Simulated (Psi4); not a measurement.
# CH6Si (methylsilane): TPSS/def2-TZVP (Coulomb fitting set, sweep point 1)

Aim: the vertical ionisation energy of CH6Si (methylsilane) at TPSS/def2-TZVP (Coulomb fitting set, sweep point 1), from 2 runs. 

The calculation is run with Psi4 1.11.

10 further runs of the same task are left out: 10 that didn't finish.

## (1) The system as given

The species is CH6Si (8 atoms), meant as a singlet with charge 0. SMILES: `C[SiH3]`. The shape is that of a PBE0-D4/def2-TZVP optimisation.

Bond lengths: C1–Si2 1.871 Å, C1–H3 1.092 Å, C1–H4 1.092 Å, C1–H5 1.092 Å, Si2–H6 1.488 Å, Si2–H7 1.488 Å, Si2–H8 1.488 Å. Some angles: C1–Si2–H6 110.7°, C1–Si2–H7 110.7°, C1–Si2–H8 110.7°, Si2–C1–H3 110.8°, Si2–C1–H4 110.8°, Si2–C1–H5 110.8°, H6–Si2–H7 108.2°, H6–Si2–H8 108.2°, H7–Si2–H8 108.2°, H3–C1–H4 108.1°.

## (2) A single-point energy at TPSS/def2-TZVP (Coulomb fitting set, sweep point 1)

ch6si.dat

```
memory 1.6 GB

molecule m {
  C     -0.181500     0.239740    -0.940300
  Si     0.162420    -0.214550     0.841500
  H     -1.240470     0.112510    -1.175580
  H      0.395470    -0.391420    -1.619800
  H      0.086600     1.280720    -1.133860
  H     -0.624960     0.646220     1.765390
  H      1.605560    -0.040010     1.159870
  H     -0.203110    -1.633210     1.102780
  units angstrom
  symmetry c1
}

set {
  puream               true
  scf_type             df
  dft_radial_points    99
  dft_spherical_points 590
  df_basis_scf         def2-universal-jfit
}

result, w = energy('tpss/def2-TZVP', return_wfn=True)
print_variables()
```

Launch:

```
psi4 ch6si.dat ch6si.out -n 1
```

ch6si.out:

```text
[...]
  Running in c1 symmetry.
[...]
  Nuclear repulsion =   62.848655984179004
[...]
  Multiplicity = 1
[...]
  Nalpha       = 13
  Nbeta        = 13
[...]
    Number of basis functions: 104
[...]
   @DF-RKS iter   1:  -330.92141670760816   -1.98702e-01   8.22828e-03 ADIIS/DIIS
[...]
   @DF-RKS iter   8:  -331.26891135786479   -5.14613e-08   3.02084e-07 DIIS
[...]
    Orbital Energies [Eh]
    ---------------------
    Doubly Occupied:
       1A    -65.659078     2A     -9.975698     3A     -5.097079
       4A     -3.470776     5A     -3.470776     6A     -3.470661
       7A     -0.653059     8A     -0.476036     9A     -0.376783
      10A     -0.376782    11A     -0.303940    12A     -0.303939
      13A     -0.294890
[...]
  @DF-RKS Final Energy:  -331.26891135786479
   => Energetics <=
    Nuclear Repulsion Energy =             62.8486559841790040
    One-Electron Energy =                -580.8288387185521060
    Two-Electron Energy =                 215.3459476062234614
    DFT Exchange-Correlation Energy =     -28.6346762297151542
    Empirical Dispersion Energy =           0.0000000000000000
    VV10 Nonlocal Energy =                  0.0000000000000000
    Total Energy =                       -331.2689113578647948
[...]
 Multipole Moments:
 ------------------------------------------------------------------------------------
     Multipole            Electronic (a.u.)      Nuclear  (a.u.)        Total (a.u.)
 ------------------------------------------------------------------------------------
 L = 1.  Multiply by 2.5417464519 to convert [e a0] to [Debye]
 Dipole X            :          0.2119703           -0.2712066           -0.0592363
 Dipole Y            :         -0.2800520            0.3582950            0.0782430
 Dipole Z            :          1.0984197           -1.4052898           -0.3068702
 Magnitude           :                                                    0.3221804
[...]
```

Wall time 42 s (1 thread of Intel Xeon at 2.70GHz, shared host); peak memory 1.2 GiB.

## (3) The doublet cation at the same level

calc.inp

```
memory 1.6 GB

molecule geom {
  1 2
  C     -0.181500     0.239740    -0.940300
  Si     0.162420    -0.214550     0.841500
  H     -1.240470     0.112510    -1.175580
  H      0.395470    -0.391420    -1.619800
  H      0.086600     1.280720    -1.133860
  H     -0.624960     0.646220     1.765390
  H      1.605560    -0.040010     1.159870
  H     -0.203110    -1.633210     1.102780
  symmetry c1
}

set globals {
  reference uks
  puream true
  scf_type df
  dft_radial_points 99
  dft_spherical_points 590
  df_basis_scf def2-universal-jfit
  maxiter 100
}

result, w = energy("tpss/def2-TZVP", return_wfn=True)
```

Launch:

```
psi4 -n 1 calc.inp calc.out
```

calc.out:

```text
[...]
  Running in c1 symmetry.
[...]
  Nuclear repulsion =   62.848655984179004
[...]
  Multiplicity = 2
[...]
  Nalpha       = 13
  Nbeta        = 12
[...]
    Number of basis functions: 104
[...]
   @DF-UKS iter   1:  -330.51015297184688    2.12562e-01   7.98399e-03 DIIS/ADIIS
[...]
   @DF-UKS iter  25:  -330.85103924638622   -4.91052e-08   6.32564e-07 DIIS
[...]
   @S^2 Observed:                7.561770427E-01
[...]
    Orbital Energies [Eh]
    ---------------------
    Alpha Occupied:
       1A    -65.946374     2A    -10.257159     3A     -5.382471
       4A     -3.761172     5A     -3.754222     6A     -3.753996
       7A     -0.927322     8A     -0.746389     9A     -0.635504
      10A     -0.631334    11A     -0.586197    12A     -0.571823
      13A     -0.556574
    Alpha Virtual:
      14A     -0.215055    15A     -0.194885    16A     -0.194209
      17A     -0.155044    18A     -0.129816    19A     -0.128728
      20A     -0.123328    21A     -0.044513    22A     -0.042670
      23A     -0.022960    24A     -0.021324    25A     -0.014646
[...]
  @DF-UKS Final Energy:  -330.85103924638622
   => Energetics <=
    Nuclear Repulsion Energy =             62.8486559841790040
    One-Electron Energy =                -573.7442916713406476
    Two-Electron Energy =                 208.3591761373608051
    DFT Exchange-Correlation Energy =     -28.3145796965853656
    Empirical Dispersion Energy =           0.0000000000000000
    VV10 Nonlocal Energy =                  0.0000000000000000
    Total Energy =                       -330.8510392463862217
[...]
 Multipole Moments:
 ------------------------------------------------------------------------------------
     Multipole            Electronic (a.u.)      Nuclear  (a.u.)        Total (a.u.)
 ------------------------------------------------------------------------------------
 L = 1.  Multiply by 2.5417464519 to convert [e a0] to [Debye]
 Dipole X            :          0.1263838           -0.2712066           -0.1448228
 Dipole Y            :         -0.3086521            0.3582950            0.0496429
 Dipole Z            :          1.1423822           -1.4052898           -0.2629076
 Magnitude           :                                                    0.3042342
[...]
```

Run time: 2.9 min. Hardware: 1 thread of Intel Xeon at 2.70GHz, shared host; peak memory 1.2 GiB.

## (4) What came out

At TPSS/def2-TZVP (Coulomb fitting set, sweep point 1):

| quantity | value |
| --- | --- |
| singlet CH6Si: total energy | -331.26891 Eh |
| singlet CH6Si: dipole moment | 0.82 D |
| singlet CH6Si: HOMO energy | -8.02 eV |
| singlet CH6Si: LUMO energy | 0.16 eV |
| singlet CH6Si: HOMO–LUMO gap | 8.18 eV |
| doublet cation: total energy | -330.85104 Eh |
| doublet cation: HOMO energy (highest over α and β) | -14.73 eV |
| doublet cation: LUMO energy (lowest over α and β) | -14.63 eV |
| doublet cation: ⟨S²⟩ | 0.756 |
| vertical ionisation energy (to the doublet cation) | 11.371 eV |

Removing an electron at fixed nuclei costs 11.37 eV (262 kcal/mol). The negative HOMO energy of the first species, 8.02 eV, lies 3.35 eV below that difference.
